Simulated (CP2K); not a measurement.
**C5H10 (1-pentene): PM3**

What is the energy change on altering one bond length of C5H10 (1-pentene) at PM3? 

The calculation is run with CP2K 2026.2.

5 further runs of the same task are left out: 3 that didn't finish, 2 set aside as unsound or not needed.

**1. Starting point**

The species is C5H10 (15 atoms), meant as a singlet with charge 0. SMILES: `C=CCCC`. The coordinates come from a PBE0-D4/def2-TZVP relaxation. This is one conformer, not always the lowest.

Bond lengths: C1–C2 1.326 Å, C2–C3 1.492 Å, C3–C4 1.529 Å, C4–C5 1.519 Å, C1–H6 1.084 Å, C1–H7 1.086 Å, C2–H8 1.090 Å, C3–H9 1.097 Å, C3–H10 1.095 Å, C4–H11 1.095 Å, C4–H12 1.096 Å, C5–H13 1.094 Å, C5–H14 1.092 Å, C5–H15 1.092 Å. Some angles: C1–C2–C3 125.5°, C2–C3–C4 113.0°, C3–C4–C5 113.2°, C1–C2–H8 118.8°, C3–C2–H8 115.7°, C2–C1–H6 121.7°, C2–C1–H7 121.3°, C2–C3–H9 108.9°, C2–C3–H10 109.6°, C4–C3–H9 108.6°.

**2. A single-point energy at PM3**

Input file molecule.xyz:

```xyz
15

C     -0.465800     1.494900     1.641300
C     -0.106700     0.249500     1.363600
C      0.933300    -0.151100     0.371600
C      0.382800    -1.036500    -0.747200
C     -0.616700    -0.321100    -1.638900
H     -1.232300     1.716600     2.374900
H      0.000400     2.340800     1.144800
H     -0.605200    -0.569000     1.882700
H      1.728400    -0.698400     0.892300
H      1.394800     0.744600    -0.058300
H      1.219900    -1.402800    -1.349900
H     -0.084500    -1.923400    -0.303900
H     -0.157700     0.545800    -2.123100
H     -1.472200     0.041100    -1.064100
H     -0.992400    -0.981000    -2.424100
```

Input file calc.inp:

```
&GLOBAL
  PROJECT calc
  RUN_TYPE ENERGY
  PRINT_LEVEL MEDIUM
&END GLOBAL

&FORCE_EVAL
  METHOD QUICKSTEP
  &DFT
    CHARGE 0
    MULTIPLICITY 1
    &QS
      METHOD PM3
      EPS_DEFAULT 1.0E-10
      &SE
        &COULOMB
          CUTOFF [angstrom] 50
          RC_RANGE [angstrom] 0
        &END COULOMB
        &EXCHANGE
          CUTOFF [angstrom] 50
          RC_RANGE [angstrom] 0
        &END EXCHANGE
      &END SE
    &END QS
    &POISSON
      PERIODIC NONE
      POISSON_SOLVER ANALYTIC
    &END POISSON
    &SCF
      SCF_GUESS ATOMIC
      EPS_SCF 1.0E-06
      MAX_SCF 80
      ADDED_MOS 2
      &DIAGONALIZATION
        ALGORITHM STANDARD
      &END DIAGONALIZATION
      &MIXING
        METHOD DIRECT_P_MIXING
        ALPHA 0.4
      &END MIXING
    &END SCF
    &PRINT
      &MOMENTS
        PERIODIC F
        REFERENCE COM
        MAX_MOMENT 1
      &END MOMENTS
      &MO ON
        ENERGIES T
        OCCUPATION_NUMBERS T
        NDIGITS 6
        &EACH
          QS_SCF 0
        &END EACH
        ADD_LAST NUMERIC
      &END MO
      &HIRSHFELD OFF
      &END HIRSHFELD
    &END PRINT
  &END DFT
  &SUBSYS
    &CELL
      ABC [angstrom] 13.2 14.3 14.8
      PERIODIC NONE
    &END CELL
    &TOPOLOGY
      COORD_FILE_NAME molecule.xyz
      COORD_FILE_FORMAT XYZ
      &CENTER_COORDINATES
      &END CENTER_COORDINATES
    &END TOPOLOGY
  &END SUBSYS
&END FORCE_EVAL
```

Started as:

```bash
OMP_NUM_THREADS=1 cp2k.psmp -i calc.inp -o calc.out
```

The program printed:

```text
CP2K| version string:                                       CP2K version 2026.2
[...]
 GLOBAL| Method name                                                        CP2K
[...]
 GLOBAL| Run type                                                         ENERGY
[...]
                             - Atoms:                                         15
[...]
                             - Spherical basis functions:                     30
[...]
 Number of electrons:                                                         30
[...]
     1 P_Mix/Diag. 0.40E+00    0.0     0.68987385       -18.1607939826 -1.82E+01
[...]
    14 DIIS/Diag.  0.22E-06    0.0     0.00000048       -27.4386928197 -9.04E-12
  *** SCF run converged in    14 steps ***
  Core-core repulsion energy [eV]:                           2295.80206606134880
  Core Hamiltonian energy [eV]:                             -1095.19430858408441
  Two-electron integral energy [eV]:                        -3894.50512062996631
  Electronic energy [eV]:                                   -3042.44686889906734
  Total energy [eV]:                                         -746.64480283771900
  Atomic reference energy [eV]:                               746.52881473241587
  Heat of formation [kcal/mol]:                                -2.67474946219256
[...]
 SE_DIPOLE| Moment [Debye]         -0.07998974       0.14502371       0.08909667
 SE_DIPOLE| Derivative [a.u.]       0.00000000       0.00000000       0.00000000
 ENERGY| Total FORCE_EVAL ( QS ) energy [hartree]            -27.438692819653227
[...]
```

Wall time 0.28 s (1 thread of Arm Neoverse V1, shared host).

**3. The distorted shape, same level**

molecule.xyz: that of step 2 with these lines changed.

```diff
@@ -2,3 +2,3 @@
 
-C     -0.465800     1.494900     1.641300
+C     -0.519669     1.681723     1.682958
 C     -0.106700     0.249500     1.363600
@@ -7,4 +7,4 @@
 C     -0.616700    -0.321100    -1.638900
-H     -1.232300     1.716600     2.374900
-H      0.000400     2.340800     1.144800
+H     -1.286169     1.903423     2.416558
+H     -0.053469     2.527623     1.186458
 H     -0.605200    -0.569000     1.882700
```

Input file qs.inp:

```
&FORCE_EVAL
 METHOD QS
 &DFT
  &QS
   METHOD PM3
   EPS_DEFAULT 1.0E-10
   &SE
    &COULOMB
     CUTOFF [angstrom] 50
     RC_RANGE [angstrom] 0
    &END COULOMB
    &EXCHANGE
     CUTOFF [angstrom] 50
     RC_RANGE [angstrom] 0
    &END EXCHANGE
   &END SE
  &END QS
  &POISSON
   PERIODIC NONE
   POISSON_SOLVER ANALYTIC
  &END POISSON
  ! self-consistent field
  &SCF
   SCF_GUESS ATOMIC
   EPS_SCF 1.0E-06
   MAX_SCF 80
   ADDED_MOS 2
   &DIAGONALIZATION
    ALGORITHM STANDARD
   &END DIAGONALIZATION
   &MIXING
    METHOD DIRECT_P_MIXING
    ALPHA 0.4
   &END MIXING
  &END SCF
  &PRINT
   &MOMENTS
    PERIODIC F
    REFERENCE COM
    MAX_MOMENT 1
   &END MOMENTS
   &MO ON
    ENERGIES T
    OCCUPATION_NUMBERS T
    NDIGITS 6
    &EACH
     QS_SCF 0
    &END EACH
    ADD_LAST NUMERIC
   &END MO
   &HIRSHFELD OFF
   &END HIRSHFELD
  &END PRINT
 &END DFT
 &SUBSYS
  &CELL
   ABC 13.2 14.5 14.8
   PERIODIC NONE
  &END CELL
  &TOPOLOGY
   COORD_FILE_NAME molecule.xyz
   COORD_FILE_FORMAT XYZ
   &CENTER_COORDINATES
   &END CENTER_COORDINATES
  &END TOPOLOGY
 &END SUBSYS
&END FORCE_EVAL

&GLOBAL
 PROJECT qs
 RUN_TYPE ENERGY
 PRINT_LEVEL MEDIUM
&END GLOBAL
```

Started as:

```bash
OMP_NUM_THREADS=1 cp2k.psmp -i qs.inp > qs.out 2>&1
```

The program printed:

```text
CP2K| version string:                                       CP2K version 2026.2
[...]
 GLOBAL| Method name                                                        CP2K
[...]
 GLOBAL| Run type                                                         ENERGY
[...]
                             - Atoms:                                         15
[...]
                             - Spherical basis functions:                     30
[...]
 Number of electrons:                                                         30
[...]
     1 P_Mix/Diag. 0.40E+00    0.0     0.68975170       -18.2777698318 -1.83E+01
[...]
    14 DIIS/Diag.  0.21E-06    0.0     0.00000039       -27.3987577608 -8.65E-12
  *** SCF run converged in    14 steps ***
  Core-core repulsion energy [eV]:                           2260.39306920694935
  Core Hamiltonian energy [eV]:                             -1091.89901181602977
  Two-electron integral energy [eV]:                        -3828.10434402532564
  Electronic energy [eV]:                                   -3005.95118382869259
  Total energy [eV]:                                         -745.55811462174347
  Atomic reference energy [eV]:                               746.52881473241587
  Heat of formation [kcal/mol]:                                22.38487810613990
[...]
 SE_DIPOLE| Moment [Debye]         -0.10568129       0.18357966       0.11626320
 SE_DIPOLE| Derivative [a.u.]       0.00000000       0.00000000       0.00000000
 ENERGY| Total FORCE_EVAL ( QS ) energy [hartree]            -27.398757760793160
[...]
```

Wall time 0.28 s (1 thread of Arm Neoverse V1, shared host).

**4. Summary of results**

Level: PM3.

| quantity | value |
| --- | --- |
| first shape: total energy | -27.43869 Eh |
| first shape: dipole moment | 0.19 D |
| first shape: HOMO energy | -10.18 eV |
| first shape: LUMO energy | 1.18 eV |
| first shape: HOMO–LUMO gap | 11.36 eV |
| first shape: heat of formation | -2.7 kcal/mol |
| distorted shape: total energy | -27.39876 Eh |
| distorted shape: dipole moment | 0.24 D |
| distorted shape: HOMO energy | -9.11 eV |
| distorted shape: LUMO energy | 0.41 eV |
| distorted shape: HOMO–LUMO gap | 9.53 eV |
| distorted shape: heat of formation | 22.4 kcal/mol |
| energy change with the C1–C2 bond stretched from 1.326 to 1.524 Å | 1.087 eV |

In words: With the C1–C2 bond stretched from 1.326 to 1.524 Å the energy rises by 1.09 eV (105 kJ/mol). The first shape isn't relaxed at this level, so the change isn't measured from a minimum.
